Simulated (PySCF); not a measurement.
C₃H₅OS (charge -1).
Numbering: `[CH2:1]=[C:2]([S-:3])[CH2:4][OH:5]` (hydrogens: H6, H7 on C1; H8, H9 on C4; H10 on O5)

Method: PySCF 2.14.0, PBE0-D3(BJ)/def2-SVP geometry optimisation, gas phase.

Q: List the bond lengths, angles and torsions at this level.

A: 
| bond | length (bohr) | order |
| --- | --- | --- |
| C1=C2 | 2.564 | double |
| C2–S3 | 3.271 | single |
| C2–C4 | 2.917 | single |
| C4–O5 | 2.620 | single |
| C1–H6 | 2.076 | single |
| C1–H7 | 2.066 | single |
| C4–H8, C4–H9 | 2.103 | single |
| O5–H10 | 1.890 | single |

Bonds in one row agree within 0.02 bohr and their mean is given. Orders are formal, as drawn. A selection of angles:
| angle | degrees |
| --- | --- |
| C2–C1–H6 | 120.8 |
| C2–C1–H7 | 121.3 |
| H6–C1–H7 | 118.0 |
| C1–C2–S3 | 127.0 |
| C1–C2–C4 | 117.8 |
| S3–C2–C4 | 115.2 |
| C2–C4–O5 | 113.9 |
| C2–C4–H8 | 107.6 |
| O5–C4–H8 | 110.9 |
| H8–C4–H9 | 105.7 |
| C4–O5–H10 | 101.7 |

Torsions: C1–C2–C4–O5 -177° (antiperiplanar); H10–O5–C4–C2 -2° (synperiplanar). The mirror-image conformer, all signs reversed, is as good.

C2 (fully substituted alkene carbon) is planar (angles 127.0°, 117.8° and 115.2°, sum 360.0°, 0.00 Å off the plane of its three neighbours). The 5 heavy atoms lie in one plane (0.017 Å rms). Of the pairs four or more bonds apart, S3···H10 is among the closest relative to their van der Waals radii: 2.05 Å, 68 % of the sum of Bondi's values. C1 (carbon bonded to C and 2 H) is planar (angles 121.3°, 120.8° and 118.0°, sum 360.0°, 0.00 Å off the plane of its three neighbours). The C–C distances run from 1.357 Å (C1=C2, drawn double in one of several resonance forms) to 1.543 Å (C2–C4, drawn single), a spread of 0.186 Å.

Point group: near Cs, missed by 0.09 Å at most; the miss may be what the optimiser left on a soft mode. No PBE0-D3(BJ)/def2-SVP frequencies stand behind this structure, so it isn't proved a minimum. Torsions: C1–C2–C4–O5 -177°, C2–C4–O5–H -2°.

Run time: the PBE0-D3(BJ)/def2-SVP geometry optimisation behind this (10 atoms in its input) took 13 s of wall time on one thread (processor not recorded).
